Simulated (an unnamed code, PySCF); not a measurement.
Dimer: CH4 (SMILES C) (first 5 atoms) with C2H4 (SMILES C=C); geometry from B3LYP-D3(BJ)/def2-TZVP.
(charge 0, multiplicity 1):
```xyz
11

C      0.011    -0.014    -0.449
H      0.575     0.141     0.469
H      0.588     0.348    -1.300
H     -0.193    -1.077    -0.575
H     -0.931     0.531    -0.392
C     -0.521     0.019     3.256
C      0.504     0.004     4.094
H     -0.912    -0.890     2.816
H     -1.012     0.942     2.971
H      0.895     0.915     4.532
H      0.996    -0.919     4.377
```

Counterpoise-corrected where a basis set is named; no monomer relaxation. Rows marked so take none.

Rows in 3-21G carry no dispersion term and start afresh at each structure.

Run with the unnamed code; PySCF for 3-21G rows. Each number belongs to the level named beside it.

Question: Predict the interaction energy from PBE0/def2-TZVPPD.

Answer: -4 meV

Question: What interaction energy does B3LYP/3-21G (no counterpoise) give?

Answer: -15 meV

Question: Give the interaction energy at the level HF/aug-cc-pVDZ.

Answer: 21 meV
